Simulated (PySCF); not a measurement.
Work out the structure from these simulated measurements.

Formula: C4H10S.

| Property | Result |
| --- | --- |
| Dipole | 1.81 D [PBE0/pcSseg-1] |
| NMR, other nuclei | isotropic shieldings of nuclei other than C and H, by class: 463 (1 S) ppm [GIAO PBE0/pcSseg-1] |
| 13C NMR | chemical shifts (computed TMS as zero) by class: 47.8 (1 C), 36.2 (3 C) ppm [GIAO PBE0/pcSseg-1] |
| 1H NMR | chemical shifts (computed TMS as zero) by class: 1.91 (1 H), 1.47 (9 H) ppm [GIAO PBE0/pcSseg-1] |
| Rotational structure | rotational constants A, B, C: 4.498, 3.010, 2.985 GHz [GFN2-xTB] |

The electronic properties come from PySCF, for the isolated species, density fitting. Levels stand in brackets. Isolated species at its GFN2-xTB geometry, gas phase. NMR values are class means; diastereotopic atoms form classes of their own.

Task: What is the compound? Reason from the data.

Result: Numbering: `[CH3:1][C:2]([CH3:3])([CH3:4])[SH:5]`. Its formula, C4H10S, gives 0 degrees of unsaturation, so no ring and no π bond. 4 carbons fall into 2 classes; from least to most shielded: sp3 carbon bound to sulfur [C2] (47.8 ppm), methyl carbon [C1/C3/C4] (36.2 ppm, 3 C, up to 8.3 ppm apart in this geometry). Hydrogen classes from least to most shielded: 1 H on a thiol sulfur, S5 (1.91 ppm), 9 H on 3 methyl carbons, C1/C3/C4 (1.47 ppm, a mean of values up to 0.7 ppm apart in this geometry). The other shieldings belong to: 463 ppm, thiol sulfur [S5]. The optimised geometry has point group Cs and is an asymmetric top. Structure: `CC(C)(C)S`. Computed isomers that give other values at the same levels: `CCSCC` (13C chemical shifts (computed TMS as zero) by class: 29.7 (2 C), 17.5 (2 C) ppm); `CCCCS` (rotational constant A: 15.950 GHz; this holds for the one conformer computed); `CC[C@H](C)S` (rotational constant A: 6.587 GHz; this holds for the one conformer computed). The assignments are read from this structure; whether some other isomer fits the data as well wasn't checked.

Shape of the structure used: `[CH3:1][C:2]([CH3:3])([CH3:4])[SH:5]`: H–S5–C2–C1 -60°.

Cost: 4 timed runs behind this (inputs of 15 atoms) took 12 to 26 s of wall time each, on one thread of Arm Neoverse V2 (where recorded). Some hosts were shared with other jobs.
